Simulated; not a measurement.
Molecule: N$_{2}$H, charge 0, multiplicity 2. SMILES: [N][NH]
Coordinates optimised at B3LYP-D3(BJ)/def2-TZVP:
```xyz
3

N     -0.0579    -0.0320    -0.5110
N     -0.0606    -0.0052     0.6555
H      0.8295     0.2602    -1.0114
```
Charge 0, spin multiplicity 2.

Wanted: enthalpy of formation at 298 K, in kcal/mol. Conventions: dispersion terms only where a functional's name holds one; non-relativistic; open shells spin-unrestricted; LANL2DZ all-electron up to Ne; no spin-orbit coupling. First-principles rows: single points at B3LYP-D3(BJ) geometries, with unscaled harmonic terms from B3LYP/6-31G* at its own minima, enthalpies of formation by atomisation with measured atoms.

| species | coefficient | E at B3LYP/LANL2DZ, Eh | E at B3LYP/def2-TZVPD, Eh | H(298 K) - E, kcal/mol |
|---|---|---|---|---|
| [N][NH] (N2H) | +1 | -109.99740 | -110.08045 | 10.69 |
| H atom | -1 | -0.49891 | -0.50215 | - |
| N atom | -2 | -54.59599 | -54.60405 | - |

The atoms take no thermal term, since their enthalpies of formation at 0 K are used: the result is the sum of coefficient times E, plus the molecule's thermal term, plus number times (enthalpy of formation minus H(298) - H(0)) over the atoms. Measured values of the atoms (G2/97 table in ASE), kcal/mol:

| atom | number | enthalpy of formation of the gas at 0 K | H(298) - H(0) of the element's standard state |
|---|---|---|---|
| H | 1 | 51.63 | 1.01 |
| N | 2 | 112.53 | 1.04 |

 1 Eh = 627.5095 kcal/mol.

Question: Compute it at each level from the table.

Answer: 
- B3LYP/LANL2DZ: the sum of coefficient times E is -0.30651 Eh, or -192.34 kcal/mol; the thermal terms add 10.69; the atoms' measured terms add 273.60. Result: 92.0 kcal/mol.
- B3LYP/def2-TZVPD: the sum of coefficient times E is -0.37020 Eh, or -232.30 kcal/mol; the thermal terms add 10.69; the atoms' measured terms add 273.60. Result: 52.0 kcal/mol.
